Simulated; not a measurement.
Rock-salt MnSe, treated with r²SCAN+rVV10 (PAW).

Numerical settings: plane-wave cutoff 500 eV, 12×12×12 k mesh, Fermi–Dirac smearing 0.05 eV, ferromagnetic order (one Mn per cell), scalar-relativistic PAW data made under PBE.

Computed at the level's own relaxed cell.

Predict the volume per atom, magnetic moment (largest site, within a sphere) and equilibrium lattice constant a.


- volume per atom = 20.15 Å³/atom
- magnetic moment (largest site, within a sphere) = 4.51 μB
- equilibrium lattice constant a = 5.442 Å

The run finds no gap in this ferromagnetic state. Real rock-salt MnSe is an antiferromagnetic semiconductor, so this doesn't show that the material is a metal.

Note: the ferromagnetic order was assumed, not searched for or taken from measurement; the relaxation could not lower the start's symmetry, so the cell can be a saddle point above a distorted one.

Moments are spin moments.

The computed numbers hold no vibrational or temperature effects.

The result took around 40 core-seconds (rough).

The program is a code for electronic structure.
